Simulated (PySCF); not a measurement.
# One shape, several levels: C4H10OS (SMILES CCS(=O)CC)

We compute a comparison of 4 runs (B2PLYP/6-31G*, B3LYP/6-31G*, M06-2X/6-31G*, wB97X/6-31G*) of C4H10OS. The job is set up through a Python script.

Program for the calculation: PySCF 2.14.0.

1 further run of the same task is left out (set aside as unsound or not needed).

## Step 1: Starting point

C4H10OS: 16 atoms, total charge 0, spin state singlet. SMILES: `CCS(=O)CC`. Geometry: relaxed at GFN2-xTB. This is one conformer, not always the lowest.

Bond lengths: C1–C2 1.512 Å, C2–S3 1.868 Å, S3–O4 1.464 Å, S3–C5 1.860 Å, C5–C6 1.516 Å, C1–H7 1.087 Å, C1–H8 1.088 Å, C1–H9 1.090 Å, C2–H10 1.090 Å, C2–H11 1.087 Å, C5–H12 1.088 Å, C5–H13 1.087 Å, C6–H14 1.088 Å, C6–H15 1.088 Å, C6–H16 1.088 Å. Some angles: C1–C2–S3 111.3°, C2–S3–O4 105.6°, C2–S3–C5 96.6°, O4–S3–C5 105.5°, S3–C5–C6 108.2°, C1–C2–H10 110.7°, C1–C2–H11 113.7°, S3–C2–H10 104.3°, S3–C2–H11 107.2°, C2–C1–H7 111.0°.

## Step 2: The energy at B2PLYP/6-31G(d) (spherical functions) (run 1)

File geometry.xyz:

```xyz
16

C     -0.135970     0.219950     2.167370
C      0.499590    -0.917930     1.400420
S     -0.315530    -1.155210    -0.263640
O     -1.737210    -0.877860    -0.049380
C      0.376870     0.376870    -1.059870
C     -0.192910     0.481870    -2.460260
H      0.054640     0.125080     3.233710
H      0.240600     1.185580     1.837710
H     -1.213390     0.188610     2.004070
H      0.341300    -1.865150     1.915180
H      1.563250    -0.782870     1.221120
H      1.459600     0.270600    -1.068340
H      0.082210     1.231770    -0.456290
H      0.122640     1.406270    -2.940080
H      0.133810    -0.356750    -3.071120
H     -1.279500     0.469170    -2.410600
```

File input.py:

```python
from pyscf import gto, dft, mp

molecule = gto.M(
    atom='geometry.xyz',
    spin=0,
    basis='6-31g*',
    max_memory=1860,
    charge=0,
    verbose=4,
)

mf = dft.RKS(molecule)
mf.xc = '0.53*HF + 0.47*B88, 0.73*LYP'
mf.conv_tol = 1e-10
mf.grids.level = 5
mf.kernel()
if not mf.converged:
    mf = mf.newton().run(mf.mo_coeff, mf.mo_occ)

pt = mp.MP2(mf, frozen=10).run()
etot = mf.e_tot + 0.27 * pt.e_corr
print('PT2 part  %.8f' % (0.27 * pt.e_corr))
print('E(%s) = %.9f' % ('B2PLYP', etot))
```

On the command line:

```
$ OMP_NUM_THREADS=1 python input.py
```

Log:

```text
PySCF version 2.14.0

[... 88 lines left out ...]
converged SCF energy = -631.087365881224
[... 1 line left out ...]
******** <class 'pyscf.mp.mp2.RMP2'> ********
nocc = 19, nmo = 98
frozen orbitals 10
E(RMP2) = -632.113303746291  E_corr = -1.02593786506673
E(SCS-RMP2) = -632.095644737868  E_corr = -1.00827885664381
E_corr(same-spin) = -0.257130670888003
E_corr(oppo-spin) = -0.768807194178727
PT2 part  -0.27700322
E(B2PLYP) = -631.364369105
```

Run time: 55 s. Hardware: 1 thread of Intel Xeon at 2.70GHz, shared host; peak memory 0.6 GiB.

## Step 3: A single-point energy at B3LYP/6-31G(d) (spherical functions) (run 2)

File job.py:

```python
# diethyl sulfoxide
from pyscf import gto, dft

mol = gto.M(
    atom=[
    ('C', (-0.135970, 0.219950, 2.167370)),
    ('C', (0.499590, -0.917930, 1.400420)),
    ('S', (-0.315530, -1.155210, -0.263640)),
    ('O', (-1.737210, -0.877860, -0.049380)),
    ('C', (0.376870, 0.376870, -1.059870)),
    ('C', (-0.192910, 0.481870, -2.460260)),
    ('H', (0.054640, 0.125080, 3.233710)),
    ('H', (0.240600, 1.185580, 1.837710)),
    ('H', (-1.213390, 0.188610, 2.004070)),
    ('H', (0.341300, -1.865150, 1.915180)),
    ('H', (1.563250, -0.782870, 1.221120)),
    ('H', (1.459600, 0.270600, -1.068340)),
    ('H', (0.082210, 1.231770, -0.456290)),
    ('H', (0.122640, 1.406270, -2.940080)),
    ('H', (0.133810, -0.356750, -3.071120)),
    ('H', (-1.279500, 0.469170, -2.410600)),
],
    max_memory=1860,
    verbose=4,
    basis='6-31g*',
)

myscf = dft.RKS(mol, xc='b3lyp')
myscf.conv_tol = 1e-10
myscf.grids.level = 5
myscf.kernel()
if not myscf.converged:
    myscf = myscf.newton().run(myscf.mo_coeff, myscf.mo_occ)

e_final = myscf.e_tot
print('Final energy', e_final)
```

On the command line:

```
$ OMP_NUM_THREADS=1 python job.py
```

Log:

```text
PySCF version 2.14.0

[... 86 lines left out ...]
converged SCF energy = -631.806604438185
Final energy -631.8066044381848
```

It took 57 s on 1 thread of Intel Xeon at 2.70GHz, shared host; peak memory 0.6 GiB.

## Step 4: A single-point energy at M06-2X/6-31G(d) (spherical functions) (run 3)

File job.py:

```python
# diethyl sulfoxide
from pyscf import gto, dft

molecule = gto.M(
    atom='''
C     -0.256946     0.415645     4.095736
C      0.944088    -1.734636     2.646410
S     -0.596265    -2.183031    -0.498207
O     -3.282851    -1.658915    -0.093315
C      0.712181     0.712181    -2.002864
C     -0.364547     0.910602    -4.649218
H      0.103255     0.236367     6.110826
H      0.454668     2.240421     3.472769
H     -2.292975     0.356421     3.787143
H      0.644964    -3.524623     3.619166
H      2.954114    -1.479410     2.307582
H      2.758244     0.511360    -2.018870
H      0.155354     2.327708    -0.862263
H      0.231756     2.657465    -5.555946
H      0.252864    -0.674160    -5.803576
H     -2.417905     0.886603    -4.555374
''',
    basis='6-31g*',
    charge=0,
    max_memory=1860,
    unit='bohr',
    verbose=3,
)

calc0 = dft.RKS(molecule)
calc0.xc = 'm06-2x'
calc0.grids.level = 5
calc0.conv_tol = 1e-10
calc0.kernel()
if not calc0.converged:
    calc0 = calc0.newton().run(calc0.mo_coeff, calc0.mo_occ)

e_final = calc0.e_tot
print('E(%s) = %.9f' % ('M06-2X', e_final))
```

On the command line:

```
$ OMP_NUM_THREADS=1 python job.py
```

Log:

```text
converged SCF energy = -631.647814592396
E(M06-2X) = -631.647814592
```

Run time: 81 s. Hardware: 1 thread of Intel Xeon at 2.70GHz, shared host; peak memory 0.65 GiB.

## Step 5: A single-point energy at wB97X/6-31G(d) (spherical functions) (run 4)

File input.py:

```python
from pyscf import gto, dft

mol = gto.M(
    atom='''
C     -0.256946     0.415645     4.095736
C      0.944088    -1.734636     2.646410
S     -0.596265    -2.183031    -0.498207
O     -3.282851    -1.658915    -0.093315
C      0.712181     0.712181    -2.002864
C     -0.364547     0.910602    -4.649218
H      0.103255     0.236367     6.110826
H      0.454668     2.240421     3.472769
H     -2.292975     0.356421     3.787143
H      0.644964    -3.524623     3.619166
H      2.954114    -1.479410     2.307582
H      2.758244     0.511360    -2.018870
H      0.155354     2.327708    -0.862263
H      0.231756     2.657465    -5.555946
H      0.252864    -0.674160    -5.803576
H     -2.417905     0.886603    -4.555374
''',
    max_memory=1860,
    unit='bohr',
    verbose=3,
    basis='6-31g*',
    spin=0,
)

calc0 = dft.RKS(mol, xc='wb97x')
calc0.conv_tol = 1e-10
calc0.grids.level = 5
calc0.kernel()
if not calc0.converged:
    calc0 = calc0.newton().run(calc0.mo_coeff, calc0.mo_occ)

e_final = calc0.e_tot
print(f'total energy: {e_final:.8f} hartree')
```

On the command line:

```
$ OMP_NUM_THREADS=1 python input.py
```

Log:

```text
converged SCF energy = -631.726542067814
total energy: -631.72654207 hartree
```

Wall time 83 s (1 thread of Intel Xeon at 2.70GHz, shared host); peak memory 0.6 GiB.

## Step 6: The series

```
run                                level  frozen core orbitals  energy (Eh)  dipole moment (D)  HOMO energy (eV)  LUMO energy (eV)  wall time
  1  B2PLYP/6-31G* (spherical functions)                    10  -631.364369               3.66             -7.50              2.80       55 s
  2   B3LYP/6-31G* (spherical functions)                     –  -631.806604               3.38             -6.02              1.18       57 s
  3  M06-2X/6-31G* (spherical functions)                     –  -631.647815               3.51             -7.64              2.23       81 s
  4   wB97X/6-31G* (spherical functions)                     –  -631.726542               3.50             -8.63              3.58       83 s
```

## Step 7: What came out

| quantity | value |
| --- | --- |
| run 4: total energy | -631.72654 Eh |
| run 4: dipole moment | 3.50 D |
| run 4: HOMO energy | -8.63 eV |
| run 4: LUMO energy | 3.58 eV |
| run 4: HOMO–LUMO gap | 12.22 eV |

**Reading.** The dipole moment (its size) runs from 3.38 D (B3LYP/6-31G*) to 3.66 D (B2PLYP/6-31G*). A double hybrid's value is that of its SCF part. The HOMO–LUMO gap runs from 7.19 eV (B3LYP/6-31G*) to 12.22 eV (wB97X/6-31G*). Totals of different functionals can't be ranked against each other. All runs together took 4.6 min, the longest 83 s.
